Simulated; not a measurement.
A run for the program: R-B2PLYP/def2-TZVPPD on CH4 (SMILES C). Files ending in .json are basis or fitting sets from the Basis Set Exchange.

Input:
```yaml
crystal:
  periodic: [false, false, false]
  atoms:
    - {symbol: C, position_ang: [0.20739318, -0.09873784, 3.73408203]}
    - {symbol: H, position_ang: [1.25755555, -0.38956358, 3.75004363]}
    - {symbol: H, position_ang: [0.09898019, 0.85273328, 3.21562348]}
    - {symbol: H, position_ang: [-0.37925191, -0.86268787, 3.22507273]}
    - {symbol: H, position_ang: [-0.15071778, 0.00414929, 4.75728861]}
basis:
  gaussian:
    orbitals: def2-TZVPPD.json
hamiltonian:
  xc: {name: B2PLYP}
magnetization: {spin_polarized: false}
correlation: {electrons: outside_noble_gas}
scf: {lower_state_search: off}
```

The head of its log:

```
WARN dft: RAYON_NUM_THREADS=1 ignored (pool sized by the plan → 1); use --threads N
Functional definition: B2PLYP
these checks for a lower state are left out or cut short: stability, starts, cluster_reference, orbital_swaps, neighbouring_geometries, increment
integrals: 0.05 GiB planned
575 factors; integrals over basis functions are off by at most 1.0e-3 eV
mean field: 0.22 GiB planned
mean field evaluation 1: about -1097.1506 eV, gradient 3.6e1 eV
mean field evaluation 2: about -1097.1495 eV, gradient 3.6e1 eV
mean field evaluation 4: about -1099.9719 eV, gradient 6.7e-1 eV
mean field evaluation 8: about -1099.9734 eV, gradient 1.0e-3 eV
mean field -1099.97341200 eV, -40.4232773022 hartree, gradient 6.5e-7 eV, S^2 0.000000; 0 other end points of the search recorded, 0 dependent functions left out
1 core orbitals not correlated
reference -1099.97352447 eV, -40.4232814356 hartree; 4, 4 occupied and 100, 100 virtual orbitals, 575 factors
```

Question: What total energy does the run end on?

Answer: -40.4874 hartree.
